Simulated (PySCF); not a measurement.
# C3H5Cl (SMILES C/C=C/Cl): levels of theory compared

Aim: a comparison of 6 runs (HF/3-21G, B3LYP/6-31G*, B3LYP/cc-pVDZ, BLYP/cc-pVDZ, CAM-B3LYP/cc-pVDZ, SVWN5/cc-pVDZ) of C3H5Cl. 

The results are computed with PySCF 2.14.0.

2 further runs of the same task are left out: 2 set aside as unsound or not needed.

## Step 1: The structure to begin with

C3H5Cl has 9 atoms, charge 0, and is taken as a singlet. SMILES: `C/C=C/Cl`. Geometry: relaxed at PBE0-D4/def2-TZVP.

Bond lengths: C1–C2 1.489 Å, C2–C3 1.323 Å, C3–Cl4 1.723 Å, C1–H5 1.094 Å, C1–H6 1.091 Å, C1–H7 1.094 Å, C2–H8 1.086 Å, C3–H9 1.083 Å. Some angles: C1–C2–C3 123.3°, C2–C3–Cl4 123.4°, C1–C2–H8 117.8°, C3–C2–H8 118.8°, C2–C1–H5 110.9°, C2–C1–H6 111.7°, C2–C1–H7 110.9°, C2–C3–H9 123.5°, Cl4–C3–H9 113.2°, H5–C1–H6 108.2°.

## Step 2: A single-point energy at HF/3-21G (run 1)

Contents of job.py:

```python
from pyscf import gto, scf

mol = gto.M(
    atom=[
    ('C', (0.174030, 1.081720, -0.481760)),
    ('C', (0.079560, -0.394680, -0.311190)),
    ('C', (-0.271700, -0.974230, 0.824660)),
    ('Cl', (-0.380880, -2.682470, 1.023190)),
    ('H', (-0.499480, 1.426620, -1.272190)),
    ('H', (-0.080490, 1.611010, 0.438130)),
    ('H', (1.185800, 1.376040, -0.776810)),
    ('H', (0.312930, -1.019920, -1.168380)),
    ('H', (-0.519780, -0.424080, 1.724330)),
],
    verbose=3,
    max_memory=1860,
    charge=0,
    basis='3-21g',
)

mf = scf.RHF(mol)
mf.conv_tol = 1e-10
mf.kernel()
if not mf.converged:
    mf = mf.newton().run(mf.mo_coeff, mf.mo_occ)

energy = mf.e_tot
print('E = %.10f Eh' % energy)
```

The run is started by

```console
$ OMP_NUM_THREADS=1 python job.py
```

Log:

```text
converged SCF energy = -573.133438039872
E = -573.1334380399 Eh
```

It took 0.74 s on 1 thread of Arm Neoverse V1, shared host; peak memory 0.1 GiB.

## Step 3: The energy at B3LYP/6-31G(d) (spherical functions) (run 2)

Contents of input.py:

```python
from pyscf import gto, dft

mol = gto.Mole()
mol.atom = [
    ('C', (0.174030, 1.081720, -0.481760)),
    ('C', (0.079560, -0.394680, -0.311190)),
    ('C', (-0.271700, -0.974230, 0.824660)),
    ('Cl', (-0.380880, -2.682470, 1.023190)),
    ('H', (-0.499480, 1.426620, -1.272190)),
    ('H', (-0.080490, 1.611010, 0.438130)),
    ('H', (1.185800, 1.376040, -0.776810)),
    ('H', (0.312930, -1.019920, -1.168380)),
    ('H', (-0.519780, -0.424080, 1.724330)),
]
mol.verbose = 3
mol.spin = 0
mol.charge = 0
mol.basis = '6-31g*'
mol.max_memory = 1860
mol.build()

mf = dft.RKS(mol, xc='b3lyp')
mf.grids.level = 5
mf.conv_tol = 1e-10
mf.kernel()
if not mf.converged:
    mf = mf.newton().run(mf.mo_coeff, mf.mo_occ)

e_tot = mf.e_tot
print('E(%s) = %.9f' % ('B3LYP', e_tot))
```

The run is started by

```console
$ OMP_NUM_THREADS=1 python input.py
```

Log:

```text
converged SCF energy = -577.498905186222
E(B3LYP) = -577.498905186
```

Run time: 15 s. Hardware: 1 thread of Arm Neoverse V1, shared host; peak memory 0.36 GiB.

Runs 3 to 5 aren't shown in full; the table further down has their settings and results.

## Step 4: The energy at SVWN5/cc-pVDZ (run 6)

Contents of calc.py:

```python
# C/C=C/Cl
from pyscf import gto, dft

mol = gto.Mole()
mol.atom = '''
C      0.328869     2.044155    -0.910394
C      0.150347    -0.745837    -0.588064
C     -0.513439    -1.841028     1.558382
Cl    -0.719759    -5.069134     1.933549
H     -0.943880     2.695921    -2.404091
H     -0.152104     3.044368     0.827946
H      2.240837     2.600339    -1.467958
H      0.591352    -1.927369    -2.207918
H     -0.982242    -0.801395     3.258511
'''
mol.max_memory = 1860
mol.basis = 'cc-pvdz'
mol.verbose = 4
mol.unit = 'bohr'
mol.build()

mf = dft.RKS(mol)
mf.xc = 'svwn'
mf.conv_tol = 1e-10
mf.grids.level = 5
mf.kernel()
if not mf.converged:
    mf = mf.newton().run(mf.mo_coeff, mf.mo_occ)

energy = mf.e_tot
print('E(%s) = %.9f' % ('SVWN5', energy))
```

The run is started by

```console
$ OMP_NUM_THREADS=1 python calc.py
```

Log:

```text
PySCF version 2.14.0

[... 81 lines left out ...]
converged SCF energy = -574.913643496659
E(SVWN5) = -574.913643497
```

It took 14 s on 1 thread of Arm Neoverse V1, shared host; peak memory 0.28 GiB.

## Step 5: Overview of the runs

| run | level | integration grid | energy (Eh) | dipole moment (D) | HOMO energy (eV) | LUMO energy (eV) | wall time |
| --- | --- | --- | --- | --- | --- | --- | --- |
| 1 | HF/3-21G | – | -573.133438 | 2.55 | -9.76 | 4.53 | 0.74 s |
| 2 | B3LYP/6-31G* (spherical functions) | 5 | -577.498905 | 1.97 | -6.69 | 0.32 | 15 s |
| 3 | B3LYP/cc-pVDZ | 5 | -577.529936 | 1.85 | -6.75 | 0.15 | 20 s |
| 4 | BLYP/cc-pVDZ | 5 | -577.438140 | 1.73 | -5.61 | -0.48 | 21 s |
| 5 | CAM-B3LYP/cc-pVDZ | 5 | -577.451439 | 1.90 | -8.29 | 1.58 | 31 s |
| 6 | SVWN5/cc-pVDZ | 5 | -574.913643 | 1.83 | -5.92 | -0.85 | 14 s |

## Step 6: What came out

| quantity | value |
| --- | --- |
| run 6: total energy | -574.91364 Eh |
| run 6: dipole moment | 1.83 D |
| run 6: HOMO energy | -5.92 eV |
| run 6: LUMO energy | -0.85 eV |
| run 6: HOMO–LUMO gap | 5.07 eV |

In words: The dipole moment (its size) runs from 1.73 D (BLYP/cc-pVDZ) to 2.55 D (HF/3-21G). The two ends differ in method and basis. The HOMO–LUMO gap runs from 5.07 eV (SVWN5/cc-pVDZ) to 14.29 eV (HF/3-21G). Totals of different functionals can't be ranked against each other. All runs together took 1.7 min, the longest 31 s.
